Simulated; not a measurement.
Rb2ZrO3: from a trial structure to a relaxed crystal

All numbers below come from an electronic-structure code, DFT PBE, scalar-relativistic, plane waves, PAW. Cutoff 420 eV, Γ-centred k mesh, Gaussian smearing, no spin polarisation in the final step.

Rb2ZrO3 was placed on the sites of a reported CsAu3S2 cell (P-3m1, No. 164), with Zr in place of Cs, Rb in place of S, O in place of Au, at a guessed volume.

```
Rb Zr O
1.0
     5.63703    0.00000    0.00000
    -2.81852    4.88181    0.00000
     0.00000    0.00000    4.62470
Rb Zr O
2 1 3
Cartesian
  2.8185 1.6273 1.3550
  0.0000 3.2545 3.2697
  0.0000 0.0000 2.3123
  2.8185 0.0000 0.0000
  -1.4093 2.4409 0.0000
  1.4093 2.4409 0.0000
```

Cell and atoms relax at zero pressure; the relaxation can't lower the symmetry of the start. After a coarse first stage the cell is made exact in the group found at 0.06 Å.

The zero of energy is the elements' standard structures at the same level (O₂ as a molecule); no fitted shifts are applied.

Task: Describe the relaxed structure.

Result: It ends in P6/mmm (No. 191). Conventional cell: a = 6.605 Å, c = 3.412 Å. Rb has 6 O at 2.56 Å; Zr has 2 Zr at 3.41 Å, 12 O at 3.72 Å and 6 Rb at 3.81 Å; O has 4 Rb at 2.56 Å.

```cif
data_structure
_symmetry_space_group_name_H-M 'P6/mmm'
_symmetry_Int_Tables_number 191
_cell_length_a 6.6047
_cell_length_b 6.6047
_cell_length_c 3.4121
_cell_angle_alpha 90.000
_cell_angle_beta 90.000
_cell_angle_gamma 120.000
_cell_volume 128.90
loop_
_atom_site_label
_atom_site_type_symbol
_atom_site_symmetry_multiplicity
_atom_site_Wyckoff_symbol
_atom_site_fract_x
_atom_site_fract_y
_atom_site_fract_z
_atom_site_occupancy
Rb1 Rb 2 d 0.66667 0.33333 0.50000 1
Zr1 Zr 1 b 0.00000 0.00000 0.50000 1
O1 O 3 f 0.50000 0.00000 0.00000 1
```

Task: What are its volume, energy, density and gap?

Result: The volume per atom is 21.48 Å³. The density is 4.00 g/cm³, the energy over the elements is 0.61 eV/atom and the gap on the 6×6×12 mesh is 0 eV (a metal).

The final run used a 6×6×12 mesh on its 6-atom cell and 0.10 eV smearing. The k mesh leaves about 4 meV/atom of noise in metals. A structure relaxed within its symmetry needn't be a true minimum. The steps took roughly 2.2 core-minutes in all.